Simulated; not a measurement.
Interaction energy ladder

The pair of NH₄⁺ (SMILES [NH4+], atoms 1–5) and CO₂ (SMILES O=C=O, atoms 6–8), both closed shells, in one local arrangement (a lower one may exist), relaxed at PBE0-D4/def2-TZVP:

N1  (-0.020, -0.100, -1.491)
H2  (-0.283, 0.802, -1.892)
H3  (-0.698, -0.807, -1.779)
H4  (-0.005, -0.031, -0.458)
H5  (0.907, -0.363, -1.831)
O6  (0.045, 0.245, 3.632)
C7  (0.033, 0.167, 2.491)
O8  (0.021, 0.087, 1.326)
(Å)

Computed with an electronic-structure code (basis: def2-TZVPPD, with def2-QZVPPD for the basis limit); correlated methods freeze the cores. B3LYP uses VWN-RPA correlation. Extrapolation: Hartree–Fock as exp(−7.88 √X), correlation as X^−2.97. Interaction energies count from these two fragments, frozen as in the pair, with the counterpoise correction; negative means bound.

Problem. What is the interaction energy by CCSD(T) at an estimated basis limit (MP2 extrapolated from triple and quadruple zeta, plus CCSD(T) − MP2 in triple zeta)? (Judge from chemistry; the value comes from the calculation.)

Solution. By the calculation: -9.64 kcal/mol. Hartree–Fock alone gives -8.19 kcal/mol at the basis limit. It counts from the two fragments frozen as in the pair.

The same quantity by other methods in triple zeta, and each one's difference from that estimate:
```
   method  E_int (kcal/mol)  difference
   PBE-D4            -10.06       -0.41
revPBE-D4             -9.33        0.32
  BLYP-D4             -9.95       -0.31
r2SCAN-D4             -9.41        0.24
   B97M-V             -9.63        0.01
  PBE0-D4             -9.93       -0.29
 B3LYP-D4            -10.10       -0.45
 HSE06-D4             -9.91       -0.26
  wB97X-V             -9.61        0.03
  wB97M-V             -9.67       -0.03
   B2PLYP             -9.40        0.24
       HF             -8.12        1.53
      MP2             -9.26        0.38
     CCSD             -9.18        0.46
  CCSD(T)             -9.34        0.31
```
Differences are method less estimate.

Problem. Which atoms make the shortest contact between the fragments?

Solution. H4 and O8, 1.79 Å apart.

Energy to bend the free fragments (PBE0-D4 minima) into their shapes in the pair, CCSD(T)/def2-TZVPPD: NH₄⁺ 0.08 kcal/mol; CO₂ 0.38 kcal/mol. This must be added to the interaction energy to get the binding energy from relaxed fragments.

Basis-set superposition shift (counterpoise-corrected less uncorrected): CCSD(T) 0.50; MP2 0.50; HF 0.05; PBE0-D4 0.07; wB97M-V 0.05 kcal/mol.

The T1 diagnostic stays at or below 0.019.

For scale, one of the runs: CCSD(T)/def2-TZVPPD, 222 basis functions, launched by `dft run in.yaml --threads 4 --pin off --events-out ev --progress --plain --max-ram 9574MiB`. Time: 68 s of wall clock on 4 CPU threads of an Arm Neoverse V1; the host was shared. Peak host memory: 3.7 GiB.
